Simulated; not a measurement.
Redistribution: C2H3N + C4H8O → C2H2O + C4H9N

Species: C2H3N `C#CN`, singlet; C4H8O (cyclobutanol) `OC1CCC1`, singlet; C2H2O (ethynol) `C#CO`, singlet; C4H9N (cyclobutylamine) `NC1CCC1`, singlet. The partners trade NH2 for OH; both sit on C, so the bond types are kept.

Shapes, held fixed at every level: PBE0-D4/def2-TZVP. Flexible molecules stand in one conformer, not always the lowest. Programs: an electronic-structure code. The zero-point and thermal change to 298 K, harmonic and unscaled (PBE0-D4/def2-TZVP), is +0.4 kJ/mol.

```
                level                   kind  ΔH(298 K) (kJ/mol)  less CCSD(T)/CBS estimate
        HF/def2-TZVPP           Hartree–Fock               +38.8                       +4.4
    PBE-D4/def2-TZVPP                    GGA               +34.4                        0.0
  BHLYP-D4/def2-TZVPP          global hybrid               +37.5                       +3.1
r2SCAN0-D4/def2-TZVPP          global hybrid               +36.9                       +2.5
    B2PLYP/def2-TZVPP          double hybrid               +36.6                       +2.2
         MP2/def2-SVP    perturbation theory               +28.0                       -6.4
        CCSD/def2-SVP  coupled cluster or CI               +29.2                       -5.2
 CCSD(T)/CBS estimate  coupled cluster or CI               +34.4                        0.0
```

The highest level, CCSD(T)/CBS estimate, gives ΔH(298 K) = +34.4 kJ/mol; the levels span +28.0 to +38.8. The column of differences is taken from that level and isn't an error. No measured value is set beside it here. The CBS estimate extrapolates MP2 from def2-TZVPP and def2-QZVPP and adds CCSD(T) − MP2 in the triple-zeta set, cores frozen.

Timing: 28 of the runs behind this (inputs of 5 to 14 atoms) needed 0.3 s to 3.5 min of wall time each (median 2.8 s), on 2 to 4 threads of Arm Neoverse V1 or Arm Neoverse V2 (where recorded). For example: PBE-D4/def2-TZVPP single point (4 runs), 0.5 to 2.7 s each; CCSD(T)/def2-TZVPP single point (4 runs), 2.7 s to 3.5 min each. Each time covers all that its run computed. Some hosts were shared, so the times are rough. The program was a development build.
